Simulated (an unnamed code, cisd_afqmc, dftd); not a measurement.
System: C2H4O, charge 0, singlet. C2H4O (SMILES O1CC1).
B3LYP-D3(BJ)/def2-TZVP minimum from the unnamed code:
```xyz
7

C      0.0073     0.7297    -0.3755
O     -0.0062     0.0039     0.8540
C     -0.0019    -0.7330    -0.3689
H      0.9306     1.2587    -0.5903
H     -0.9061     1.2702    -0.6037
H     -0.9220    -1.2641    -0.5924
H      0.9147    -1.2756    -0.5789
```
Charge 0, spin multiplicity 1.

Wanted: enthalpy of formation at 298 K (by atomisation, with harmonic B3LYP-D3(BJ) thermal terms and the atoms' measured values of the G2/97 table; no spin-orbit terms), in kJ/mol. UHF or UKS for unpaired electrons; spin-orbit terms are left out. Cores are frozen in correlated methods. Rows without X2C or -DK are non-relativistic. AFQMC is phaseless with a CISD trial state; ± is one standard error, without the phaseless bias. Outlying blocks are dropped, and bars are widened where a walk drifts. Over all cases where full CI ran beside it in this data, AFQMC minus full CI had a median of +0.1 mEh and passed +0.4 mEh in a tenth of the cases. CBS(X,Y): correlation extrapolated as X^-3, Hartree-Fock from the larger set (Q,5: extrapolated as (X+1)exp(-9√X)). A bracket is a step between two methods taken in the basis named. Functionals run without relativity, which enters their misses. Double hybrids freeze cores in their MP2 part. '+ core + X2C': CCSD(T) terms for core correlation (cc-pwCVTZ) and scalar relativity (cc-pVTZ-DK). For partners of very few electrons the exact lower level stands in for a higher one.

| level | program | enthalpy of formation at 298 K (kJ/mol) | difference against the last row |
|---|---|---|---|
| HF/cc-pVQZ | unnamed code | 745.5 | 801.8 |
| B3LYP-D3(BJ)/def2-TZVPD | unnamed code + dftd3 | -48.0 | 8.3 |
| B3LYP-D4/def2-TZVPD | unnamed code + dftd4 | -46.3 | 10.0 |
| PBE0/def2-TZVPD | unnamed code | -62.9 | -6.6 |
| r2SCANh/def2-TZVPD | unnamed code | -36.9 | 19.4 |
| B2PLYP-D4/def2-TZVPD | unnamed code + dftd4 | -22.9 | 33.4 |
| MP2/cc-pVTZ | unnamed code | -33.0 | 23.3 |
| CCSD(T)/cc-pVDZ | unnamed code | 168.7 | 225.0 |
| CCSD(T)/cc-pVQZ | unnamed code | -19.0 | 37.3 |
| CCSD(T)/cc-pV5Z | unnamed code | -32.7 | 23.6 |
| CCSD(T)/CBS(cc-pVQZ,cc-pV5Z) | unnamed code | -45.9 | 10.4 |
| AFQMC/CISD/cc-pVDZ | cisd_afqmc | 167.5 ± 1.2 | 223.8 |
| AFQMC/CISD/cc-pVTZ | cisd_afqmc | 20.3 ± 1.1 | 76.6 |
| CCSD(T)/CBS(cc-pVQZ,cc-pV5Z) + [AFQMC/CISD - CCSD(T)]/cc-pVDZ + core + X2C | unnamed code + cisd_afqmc | -55.1 ± 1.2 | 1.2 |
| CCSD(T)/CBS(cc-pVQZ,cc-pV5Z) + [AFQMC/CISD - CCSD(T)]/cc-pVTZ + core + X2C | unnamed code + cisd_afqmc | -55.6 ± 1.1 | 0.7 |
| CCSD(T)/CBS(cc-pVQZ,cc-pV5Z) + [CCSDT(Q) - CCSD(T)]/cc-pVDZ + core + X2C | unnamed code | -56.3 | 0.0 |
